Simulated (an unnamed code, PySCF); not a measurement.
Pair of molecules: C2H4 (SMILES C=C) (first 6 atoms) with C2H2 (SMILES C#C); geometry from B3LYP-D3(BJ)/def2-TZVP, rigid monomers moved along the line of their centres of mass till C2···H9 is 2.51 Å.
(charge 0, multiplicity 1):
```xyz
10

C     -0.388    -0.564    -0.419
C      0.343     0.541    -0.433
H      0.066    -1.548    -0.423
H     -1.471    -0.531    -0.406
H     -0.111     1.525    -0.432
H      1.426     0.508    -0.449
C      0.022     0.011     3.064
C      0.037     0.019     4.261
H      0.010     0.002     1.999
H      0.050     0.028     5.324
```

Counterpoise-corrected where a basis set is named; no monomer relaxation.

Correlated levels freeze the cores. CBS(a, b) extrapolates the correlation energy as X⁻³ and adds the Hartree–Fock energy of set b.

The values were computed with the unnamed code with Gaussian orbitals; PySCF for the dispersion terms. Each number belongs to the level named beside it.

PBE/def2-TZVPPD gives -2.4 kJ/mol for the interaction energy.

Q: Predict the shift from PBE, with its sign, for: PBE-D3(BJ)/def2-TZVPPD, r2SCAN/def2-TZVPPD, PBE0/def2-TZVPPD, wB97M-V/def2-TZVPPD, MP2/CBS(aug-cc-pVDZ, aug-cc-pVTZ), MP2/CBS(aug-cc-pVDZ, aug-cc-pVTZ) + ΔCCSD(T)/aug-cc-pVDZ.

A: PBE-D3(BJ)/def2-TZVPPD -3.8; r2SCAN/def2-TZVPPD -0.6; PBE0/def2-TZVPPD -0.1; wB97M-V/def2-TZVPPD -1.6; MP2/CBS(aug-cc-pVDZ, aug-cc-pVTZ) -2.8; MP2/CBS(aug-cc-pVDZ, aug-cc-pVTZ) + ΔCCSD(T)/aug-cc-pVDZ -1.7 kJ/mol. 0 of 6 lie above PBE; the widest gap is to PBE-D3(BJ)/def2-TZVPPD.
